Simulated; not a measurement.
A made-up structure of C3H5N, singlet:

C1  (0.185, -0.249, 2.311)
C2  (0.360, -0.462, -0.198)
C3  (0.215, -0.385, 1.097)
N4  (-0.153, 0.568, -1.160)
H5  (-0.828, 0.164, -1.809)
H6  (-0.609, 1.336, -0.669)
H7  (0.609, 0.958, -1.714)
H8  (0.878, -1.336, -0.580)
H9  (-0.665, -0.662, 2.793)
(Å)

It is relaxed with PBE-D4/def2-SVP and then PBE0-D4/def2-TZVP. Atoms count as bonded within 1.22 times the sum of their covalent radii (H–H: 0.88 Å). The end point is not checked to be a true minimum.

Task: Does its bonding change? (Judge from chemistry; the calculation decides.)

Result: Computed: No: no bond forms or breaks.

Where it ends: The first stage lowers the energy by 0.63 eV in 28 steps. It ends as C₃H₅N ([CH][C][CH][NH3]):
```xyz
9
angstrom
C 0.0254 -0.2733 2.1640
C 0.0289 -0.7872 -0.3974
C 0.0443 -0.5445 0.9765
N -0.1490 0.5103 -1.1294
H -0.2604 0.3361 -2.1252
H -1.0114 0.9369 -0.7974
H 0.5955 1.2168 -1.0039
H 0.8808 -1.3125 -0.8194
H -0.1618 -0.1506 3.2039
```

Labels in which every atom is bracketed show which atoms are joined, not bond orders.

For scale, one of the runs: PBE0-D4/def2-TZVP relaxation, 154 basis functions, launched by `dft run in.yaml --threads 2 --pin off --events-out ev --progress --plain --max-ram 4352MiB`. Hardware: 2 CPU threads of an Arm Neoverse V1, shared host. Wall time about 38 s.
